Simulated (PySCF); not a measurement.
# CH5B− (SMILES [BH2-]C): levels of theory compared

Wanted: a comparison of 3 runs (UCCSDT/STO-3G, UCISD/STO-3G, ROCCSD(T)/STO-3G) of CH5B−. The job is set up through a Python script.

The results are computed with PySCF 2.14.0.

5 further runs of the same task are left out: 5 set aside as unsound or not needed.

**1. The structure to begin with**

CH5B− has 7 atoms, charge -1, and is taken as a doublet. SMILES: `[BH2-]C`. The B1–H3 distance was set to 1.867 Å, away from the relaxed value. At this shape a bond of the SMILES string is far longer than usual.

Bond lengths: B1–C2 1.642 Å, B1–H4 1.245 Å, C2–H5 1.102 Å, C2–H6 1.114 Å, C2–H7 1.102 Å. Angles: B1–C2–H5 112.7°, B1–C2–H6 114.9°, B1–C2–H7 112.6°, C2–B1–H4 113.3°, H5–C2–H6 104.9°, H5–C2–H7 105.8°, H6–C2–H7 104.9°. A long bond or contact: B1–H3 1.867 Å.

**2. A single-point energy at UCCSDT/STO-3G (run 1)**

Input file calc.py:

```python
from pyscf import gto, scf, cc

mol = gto.M(
    atom='''
B   -0.834599  -0.489010   0.158176
C   -0.337119   1.045600  -0.149164
H    0.566410  -1.652080   0.572900
H   -1.578229  -0.952450  -0.725824
H    0.246831   1.477700   0.679636
H    0.312391   1.157900  -1.047234
H   -1.177569   1.738370  -0.317894
''',
    max_memory=1860,
    spin=1,
    verbose=3,
    basis='sto-3g',
    charge=-1,
)

mf = scf.UHF(mol)
mf.conv_tol = 1e-10
mf.kernel()
if not mf.converged:
    mf = mf.newton().run(mf.mo_coeff, mf.mo_occ)

mycc = cc.CCSDT(mf, frozen=2)
mycc.kernel()
e_final = mycc.e_tot
print('E(%s) = %.9f' % ('CCSDT', e_final))
```

The run is started by

```console
$ OMP_NUM_THREADS=1 python calc.py
```

What it wrote:

```text
converged SCF energy = -64.3547737099912  <S^2> = 0.8539555  2S+1 = 2.1013857
_make_eris_incore_UCCSDT

WARN: A large `blksize_v_aaa` is being used, which may cause large memory consumption
      for storing contraction intermediates. If memory is sufficient, consider using
      `pyscf.cc.uccsdt_highm.UCCSDT` instead.

WARN: A large `blksize_v_aab` is being used, which may cause large memory consumption
      for storing contraction intermediates. If memory is sufficient, consider using
      `pyscf.cc.uccsdt_highm.UCCSDT` instead.

UCCSDT converged
E(UCCSDT) = -64.49259222349703   E_corr = -0.1378185135058598
E_corr(same-spin) = -0.00556504917190859
E_corr(oppo-spin) = -0.132253464333951
E(CCSDT) = -64.492592223
```

It took 3 s on 1 thread of Arm Neoverse V1, shared host; peak memory 0.11 GiB.

**3. A single-point energy at UCISD/STO-3G (run 2)**

Input file run.py:

```python
from pyscf import gto, ci

system = gto.M(
    atom=[
    ('B', (-0.834599, -0.489010, 0.158176)),
    ('C', (-0.337119, 1.045600, -0.149164)),
    ('H', (0.566410, -1.652080, 0.572900)),
    ('H', (-1.578229, -0.952450, -0.725824)),
    ('H', (0.246831, 1.477700, 0.679636)),
    ('H', (0.312391, 1.157900, -1.047234)),
    ('H', (-1.177569, 1.738370, -0.317894)),
],
    charge=-1,
    verbose=3,
    spin=1,
    basis='sto-3g',
    max_memory=1860,
)

myscf = system.UHF()
myscf.conv_tol = 1e-10
myscf.kernel()
if not myscf.converged:
    myscf = myscf.newton().run(myscf.mo_coeff, myscf.mo_occ)

cisd = ci.CISD(myscf, frozen=2)
cisd.kernel()
energy = cisd.e_tot
print('Final energy', energy)
```

The run is started by

```console
$ OMP_NUM_THREADS=1 python run.py
```

What it wrote:

```text
converged SCF energy = -64.3547737099912  <S^2> = 0.8539555  2S+1 = 2.1013857
E(UCISD) = -64.48037536660252  E_corr = -0.1256016566113585
Final energy -64.48037536660252
```

It took 0.95 s on 1 thread of Arm Neoverse V1, shared host; peak memory 0.12 GiB.

**4. The energy at ROCCSD(T)/STO-3G (run 3)**

Input file calc.py:

```python
from pyscf import gto, scf, cc

molecule = gto.Mole()
molecule.atom = [
    ('B', (-0.834599, -0.489010, 0.158176)),
    ('C', (-0.337119, 1.045600, -0.149164)),
    ('H', (0.566410, -1.652080, 0.572900)),
    ('H', (-1.578229, -0.952450, -0.725824)),
    ('H', (0.246831, 1.477700, 0.679636)),
    ('H', (0.312391, 1.157900, -1.047234)),
    ('H', (-1.177569, 1.738370, -0.317894)),
]
molecule.verbose = 4
molecule.basis = 'sto-3g'
molecule.charge = -1
molecule.max_memory = 1860
molecule.spin = 1
molecule.build()

myscf = scf.ROHF(molecule)
myscf.conv_tol = 1e-10
myscf.kernel()
if not myscf.converged:
    myscf = myscf.newton().run(myscf.mo_coeff, myscf.mo_occ)

mycc = cc.CCSD(myscf, frozen=2)
mycc.kernel()
e_t = mycc.ccsd_t()
etot = mycc.e_tot + e_t
print('E(%s) = %.9f' % ('CCSD(T)', etot))
```

The run is started by

```console
$ OMP_NUM_THREADS=1 python calc.py
```

What it wrote:

```text
PySCF version 2.14.0

[... 59 lines left out ...]
converged SCF energy = -64.351788722152
[... 1 line left out ...]
WARN: RCCSD method does not support ROHF method. ROHF object is converted to UHF object and UCCSD method is called.
[... 12 lines left out ...]
Init t2, MP2 energy = -0.0954209251441506
[... 17 lines left out ...]
UCCSD converged
[... 2 lines left out ...]
E(CCSD(T)) = -64.492181647
```

Run time: 1 s. Hardware: 1 thread of Arm Neoverse V1, shared host; peak memory 0.12 GiB.

**5. All runs side by side**

```
run             level  energy (Eh)  HOMO energy (eV)  LUMO energy (eV)  correlation energy (mEh)  wall time
  1     UCCSDT/STO-3G   -64.492592              2.69             18.16                    -137.8        3 s
  2      UCISD/STO-3G   -64.480375              2.69             18.16                    -125.6     0.95 s
  3  ROCCSD(T)/STO-3G   -64.492182                 –                 –                    -140.4        1 s
```

**6. Results**

```
                                          quantity         value
                               run 3: total energy  -64.49218 Eh
run 3: correlation energy (2 core orbitals frozen)    -140.4 mEh
                             run 3: (T) correction     -1.14 mEh
          run 3: ⟨S²⟩ of the reference determinant         0.750
                              run 3: T1 diagnostic         0.021
```

**Reading.** In runs 1, 2, 3 the HOMO lies above zero, so the outermost electron may be held by the basis alone. In runs 1, 2, 3 the basis is minimal, so the values are rough. Spin contamination of the reference: run 1 ⟨S²⟩ = 0.85, run 2 ⟨S²⟩ = 0.85. All runs together took 5 s, the longest 3 s.
